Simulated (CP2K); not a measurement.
# C3H10NO+ (SMILES COC(C)[NH3+]) at PM3

What is the vertical electron affinity of C3H10NO+ at PM3? 

The calculation is run with CP2K 2026.2.

3 further runs of the same task are left out: 1 that didn't finish, 2 set aside as unsound or not needed.

## 1. The molecule

C3H10NO+: 15 atoms, total charge +1, spin state singlet. SMILES: `COC(C)[NH3+]`. The shape is that of a GFN2-xTB optimisation. This is one conformer, not always the lowest.

Bond lengths: C1–O2 1.426 Å, O2–C3 1.353 Å, C3–C4 1.514 Å, C3–N5 1.580 Å, C1–H6 1.094 Å, C1–H7 1.087 Å, C1–H8 1.092 Å, C3–H9 1.100 Å, C4–H10 1.085 Å, C4–H11 1.087 Å, C4–H12 1.087 Å, N5–H13 1.029 Å, N5–H14 1.027 Å, N5–H15 1.026 Å. Some angles: C1–O2–C3 117.7°, O2–C3–C4 111.1°, O2–C3–N5 107.8°, C4–C3–N5 106.9°, O2–C1–H6 111.9°, O2–C1–H7 105.7°, O2–C1–H8 111.0°, O2–C3–H9 113.6°, C4–C3–H9 112.2°, N5–C3–H9 104.8°.

## 2. Energy and gradient at PM3

The input, calc.inp:

```
&GLOBAL
  PROJECT calc
  RUN_TYPE ENERGY_FORCE
  PRINT_LEVEL MEDIUM
&END GLOBAL

&FORCE_EVAL
  METHOD QS
  &DFT
    CHARGE 1
    MULTIPLICITY 1
    &QS
      METHOD PM3
      EPS_DEFAULT 1.0E-10
      &SE
        &COULOMB
          CUTOFF [angstrom] 50
          RC_RANGE [angstrom] 0
        &END COULOMB
        &EXCHANGE
          CUTOFF [angstrom] 50
          RC_RANGE [angstrom] 0
        &END EXCHANGE
      &END SE
    &END QS
    &POISSON
      PERIODIC NONE
      POISSON_SOLVER ANALYTIC
    &END POISSON
    &SCF
      SCF_GUESS ATOMIC
      EPS_SCF 1.0E-07
      MAX_SCF 150
      ADDED_MOS 8
      &DIAGONALIZATION
        ALGORITHM STANDARD
      &END DIAGONALIZATION
      &MIXING
        METHOD DIRECT_P_MIXING
        ALPHA 0.4
      &END MIXING
    &END SCF
    &PRINT
      &MOMENTS
        PERIODIC F
        REFERENCE COM
        MAX_MOMENT 1
      &END MOMENTS
      &MO ON
        ENERGIES T
        OCCUPATION_NUMBERS T
        NDIGITS 6
        &EACH
          QS_SCF 0
        &END EACH
        ADD_LAST NUMERIC
      &END MO
      &HIRSHFELD OFF
      &END HIRSHFELD
    &END PRINT
  &END DFT
  # structure
  &SUBSYS
    # box in angstrom
    &CELL
      ABC [angstrom] 10.6 11.8 12.7
      PERIODIC NONE
    &END CELL
    &COORD
      UNIT bohr
      C      0.7778869     0.5512142     3.8332905
      O      0.9014938    -0.8875666     1.5592508
      C     -0.6444155    -0.2124808    -0.3619959
      C     -1.1762978    -2.4339861    -2.0839333
      N      0.7815718     1.8348674    -2.0024483
      H      1.6053223     2.4307169     3.6009298
      H      1.8776319    -0.4996058     5.2146992
      H     -1.1687767     0.7188518     4.4958474
      H     -2.3874044     0.7315130     0.2659601
      H     -2.2754759    -1.8777453    -3.7239510
      H      0.5796546    -3.3211937    -2.6716759
      H     -2.2521189    -3.8347078    -1.0355510
      H      2.4740105     1.0549018    -2.5574609
      H      1.1522416     3.4277742    -0.9592061
      H     -0.2453431     2.3174656    -3.5737556
    &END COORD
    &TOPOLOGY
      &CENTER_COORDINATES
      &END CENTER_COORDINATES
    &END TOPOLOGY
  &END SUBSYS
  &PRINT
    &FORCES ON
    &END FORCES
  &END PRINT
&END FORCE_EVAL
```

Launch:

```bash
$ OMP_NUM_THREADS=1 cp2k.psmp -i calc.inp -o calc.out
```

Standard output, shortened:

```text
CP2K| version string:                                       CP2K version 2026.2
[...]
 GLOBAL| Method name                                                        CP2K
[...]
 GLOBAL| Run type                                                   ENERGY_FORCE
[...]
                             - Atoms:                                         15
[...]
                             - Spherical basis functions:                     30
[...]
 Number of electrons:                                                         32
[...]
     1 P_Mix/Diag. 0.40E+00    0.0     0.80469929       -25.7962976609 -2.58E+01
[...]
    20 DIIS/Diag.  0.22E-07    0.0     0.00000005       -35.2412518121 -4.26E-14
  *** SCF run converged in    20 steps ***
  Core-core repulsion energy [eV]:                           2872.08993553697064
  Core Hamiltonian energy [eV]:                             -1449.01793209570883
  Two-electron integral energy [eV]:                        -4764.07046816944239
  Electronic energy [eV]:                                   -3831.05316618043025
  Total energy [eV]:                                         -958.96323064345961
  Atomic reference energy [eV]:                               963.68684623031913
  Heat of formation [kcal/mol]:                               108.92917181071505
[...]
 SE_DIPOLE| Moment [Debye]         -0.13400900      -4.49148189       3.67273555
 SE_DIPOLE| Derivative [a.u.]       0.00000000       0.00000000       0.00000000
 ENERGY| Total FORCE_EVAL ( QS ) energy [hartree]            -35.241251812057811
 FORCES| Atomic forces [hartree/bohr]
 FORCES|   Atom     x               y               z               |f|
 FORCES|      1 -6.85062048E-03  2.25140900E-03 -4.16108990E-03   8.32553377E-03
 FORCES|      2  2.98678721E-02 -9.00253112E-03  2.81983898E-02   4.20509755E-02
 FORCES|      3 -2.01151269E-02  2.20941464E-02 -2.69003071E-02   4.02044296E-02
 FORCES|      4  3.99983133E-03  4.81864273E-04  7.50175751E-03   8.51511653E-03
 FORCES|      5  1.89177811E-02  8.42568448E-03 -5.21382977E-03   2.13555290E-02
 FORCES|      6  9.38977596E-04  1.61071659E-03 -2.22623599E-03   2.90382740E-03
 FORCES|      7  3.84304299E-03 -6.36525090E-03 -4.89635767E-04   7.45151942E-03
 FORCES|      8 -3.40720081E-03  6.61894898E-04  2.10884116E-03   4.06132161E-03
 FORCES|      9 -1.25113501E-02  3.84430430E-03  5.06284232E-03   1.40337069E-02
 FORCES|     10 -5.01730413E-03  6.02538217E-04 -7.68642742E-03   9.19878033E-03
 FORCES|     11  6.15924601E-03 -7.58254456E-03 -6.01406707E-03   1.14717172E-02
 FORCES|     12 -5.87342679E-03 -8.25518709E-03  2.83022507E-03   1.05192885E-02
 FORCES|     13 -1.54977914E-02  1.14513208E-02  2.04662713E-03   1.93778990E-02
[...]
```

Wall time 0.44 s (1 thread of Arm Neoverse N1, shared host); peak memory 0.14 GiB.

## 3. Doublet neutral C3H10NO

The input, molecule.inp:

```
&GLOBAL
    PROJECT molecule
    RUN_TYPE ENERGY_FORCE
    PRINT_LEVEL MEDIUM
&END GLOBAL
&FORCE_EVAL
    METHOD Quickstep
    &DFT
        MULTIPLICITY 2
        UKS T
        &QS
            METHOD PM3
            EPS_DEFAULT 1.0E-10
            &SE
                &COULOMB
                    CUTOFF [angstrom] 50
                    RC_RANGE [angstrom] 0
                &END COULOMB
                &EXCHANGE
                    CUTOFF [angstrom] 50
                    RC_RANGE [angstrom] 0
                &END EXCHANGE
            &END SE
        &END QS
        &POISSON
            PERIODIC NONE
            POISSON_SOLVER ANALYTIC
        &END POISSON
        &SCF
            SCF_GUESS ATOMIC
            EPS_SCF 1.0E-07
            MAX_SCF 150
            ADDED_MOS 8
            &DIAGONALIZATION
                ALGORITHM STANDARD
            &END DIAGONALIZATION
            &MIXING
                METHOD DIRECT_P_MIXING
                ALPHA 0.4
            &END MIXING
        &END SCF
        &PRINT
            &MOMENTS
                PERIODIC F
                REFERENCE COM
                MAX_MOMENT 1
            &END MOMENTS
            &MO ON
                ENERGIES T
                OCCUPATION_NUMBERS T
                NDIGITS 6
                &EACH
                    QS_SCF 0
                &END EACH
                ADD_LAST NUMERIC
            &END MO
            &HIRSHFELD OFF
            &END HIRSHFELD
        &END PRINT
    &END DFT
    &SUBSYS
        &CELL
            ABC 10.6 11.8 12.7
            PERIODIC NONE
        &END CELL
        &COORD
            UNIT bohr
            C      0.7778869     0.5512142     3.8332905
            O      0.9014938    -0.8875666     1.5592508
            C     -0.6444155    -0.2124808    -0.3619959
            C     -1.1762978    -2.4339861    -2.0839333
            N      0.7815718     1.8348674    -2.0024483
            H      1.6053223     2.4307169     3.6009298
            H      1.8776319    -0.4996058     5.2146992
            H     -1.1687767     0.7188518     4.4958474
            H     -2.3874044     0.7315130     0.2659601
            H     -2.2754759    -1.8777453    -3.7239510
            H      0.5796546    -3.3211937    -2.6716759
            H     -2.2521189    -3.8347078    -1.0355510
            H      2.4740105     1.0549018    -2.5574609
            H      1.1522416     3.4277742    -0.9592061
            H     -0.2453431     2.3174656    -3.5737556
        &END COORD
        &TOPOLOGY
            &CENTER_COORDINATES
            &END CENTER_COORDINATES
        &END TOPOLOGY
    &END SUBSYS
    &PRINT
        &FORCES ON
        &END FORCES
    &END PRINT
&END FORCE_EVAL
```

Launch:

```bash
$ OMP_NUM_THREADS=1 cp2k.psmp -i molecule.inp -o molecule.out
```

Standard output, shortened:

```text
CP2K| version string:                                       CP2K version 2026.2
[...]
 GLOBAL| Method name                                                        CP2K
[...]
 GLOBAL| Run type                                                   ENERGY_FORCE
[...]
                             - Atoms:                                         15
[...]
                             - Spherical basis functions:                     30
[...]
 Number of electrons:                                                         17
[...]
     1 P_Mix/Diag. 0.40E+00    0.0     0.40298768       -26.2113200088 -2.62E+01
[...]
    28 DIIS/Diag.  0.92E-07    0.0     0.00000010       -35.4361906599 -8.03E-13
  *** SCF run converged in    28 steps ***
  Core-core repulsion energy [eV]:                           2872.08993553697064
  Core Hamiltonian energy [eV]:                             -1471.98909667900602
  Two-electron integral energy [eV]:                        -4728.73725063789516
  Electronic energy [eV]:                                   -3836.35772199795338
  Total energy [eV]:                                         -964.26778646098296
  Atomic reference energy [eV]:                               963.68684623031913
  Heat of formation [kcal/mol]:                               -13.39680103812284
[...]
 SE_DIPOLE| Moment [Debye]          0.26837739      -1.27820238       0.23758471
 SE_DIPOLE| Derivative [a.u.]       0.00000000       0.00000000       0.00000000
 ENERGY| Total FORCE_EVAL ( QS ) energy [hartree]            -35.436190659912242
[...]
```

It took 0.5 s on 1 thread of Arm Neoverse N1, shared host; peak memory 0.14 GiB.

## 4. Outcome

Level: PM3.

| quantity | value |
| --- | --- |
| singlet C3H10NO+: total energy | -35.24125 Eh |
| singlet C3H10NO+: HOMO energy | -16.25 eV |
| singlet C3H10NO+: LUMO energy | -4.95 eV |
| singlet C3H10NO+: HOMO–LUMO gap | 11.30 eV |
| singlet C3H10NO+: heat of formation at this unrelaxed shape | 108.9 kcal/mol |
| singlet C3H10NO+: largest force on an atom | 2.162 eV/Å |
| doublet neutral C3H10NO: total energy | -35.43619 Eh |
| doublet neutral C3H10NO: dipole moment | 1.33 D |
| doublet neutral C3H10NO: HOMO energy (highest over α and β) | -5.64 eV |
| doublet neutral C3H10NO: LUMO energy (lowest over α and β) | 2.98 eV |
| doublet neutral C3H10NO: heat of formation at this unrelaxed shape | -13.4 kcal/mol |
| doublet neutral C3H10NO: largest force on an atom | 3.603 eV/Å |
| vertical electron affinity (to the doublet neutral) | 5.305 eV |

What this shows: At fixed nuclei the extra electron is bound by 5.30 eV (512 kJ/mol). The largest force (singlet C3H10NO+) is 2.16 eV/Å: the shape isn't a stationary point for this species at this level. 
